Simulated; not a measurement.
All values below come from frozen-core CCSD(T)/cc-pVQZ // CAM-B3LYP-D3(BJ)/def2-TZVP run with an electronic-structure code. The geometry is that of the parent before the electron was removed.

Input:
```yaml
crystal:
  periodic: [false, false, false]
  atoms:
    - { symbol: C, position_ang: [1.625047, -0.113403, 0.369121] }
    - { symbol: C, position_ang: [0.349971, -0.024421, 0.07952] }
    - { symbol: C, position_ang: [-0.797206, 0.821179, -0.229377] }
    - { symbol: C, position_ang: [-0.91911, -0.701407, -0.160472] }
    - { symbol: H, position_ang: [2.098029, -1.073111, 0.534878] }
    - { symbol: H, position_ang: [2.245538, 0.769998, 0.451718] }
    - { symbol: H, position_ang: [-1.247044, 1.398801, 0.568512] }
    - { symbol: H, position_ang: [-0.851923, 1.286861, -1.205478] }
    - { symbol: H, position_ang: [-1.054052, -1.238217, -1.0912] }
    - { symbol: H, position_ang: [-1.449248, -1.126281, 0.682775] }
basis:
  gaussian: { orbitals: cc-pVQZ }
correlation:
  method: ccsd_t
total_charge: 1
magnetization:
  spin_polarized: true
  initial_magnetization: 1
```

Output:

```
WARN dft: RAYON_NUM_THREADS=6 ignored (pool sized by the plan → 6); use --threads N
Functional definition: HF
2312 factors; integrals over basis functions are off by at most 1.1e-3 eV
mean field evaluation 1: about -4203.2782 eV, gradient 3.0e1 eV
mean field evaluation 2: about -4203.2792 eV, gradient 3.0e1 eV
mean field evaluation 4: about -4208.0966 eV, gradient 2.8e0 eV
mean field evaluation 8: about -4208.1872 eV, gradient 1.2e-1 eV
mean field evaluation 16: about -4208.1768 eV, gradient 7.9e-1 eV
mean field evaluation 32: about -4206.4826 eV, gradient 2.4e-1 eV
mean field evaluation 64: about -4206.7002 eV, gradient 6.5e-3 eV
mean field evaluation 96: about -4206.6545 eV, gradient 4.9e-1 eV
mean field -4208.18747168 eV, -154.6480371722 hartree, gradient 1.1e-6 eV, S^2 0.755959; 3 other end points of the search recorded, 0 dependent functions left out
determinant -4208.18747168 eV, -154.6480371722 hartree, with singles and doubles -4226.78972871 eV, -155.3316575090 hartree
determinant -4206.70021211 eV, -154.5933813913 hartree, with singles and doubles -4225.86644065 eV, -155.2977272987 hartree
determinant -4206.48514961 eV, -154.5854779903 hartree, with singles and doubles -4225.42500901 eV, -155.2815049852 hartree
4 core orbitals not correlated
reference -4208.18747168 eV, -154.6480371722 hartree; 11, 10 occupied and 385, 386 virtual orbitals, 2312 factors
second order -17.18250534 eV of doubles, -0.00000000 eV of singles
cycle   1  -18.08028932 eV  change    -1.9e0 eV  update   2.6e-2
cycle   2  -18.14331433 eV  change   -6.3e-2 eV  update   5.7e-3
cycle   3  -18.13829506 eV  change    5.0e-3 eV  update   2.3e-3
cycle   4  -18.13953676 eV  change   -1.2e-3 eV  update   9.1e-4
cycle   5  -18.13973416 eV  change   -2.0e-4 eV  update   5.0e-4
cycle   6  -18.14001918 eV  change   -2.9e-4 eV  update   1.9e-4
cycle   7  -18.14017198 eV  change   -1.5e-4 eV  update   7.3e-5
cycle   8  -18.14018796 eV  change   -1.6e-5 eV  update   1.8e-5
perturbative correction -0.76958735 eV, -0.0282818135 hartree
Total energy: -4227.09724698 eV, -155.3429585972 hartree
```

Cost: about 2.4 core-hours (a rough figure).
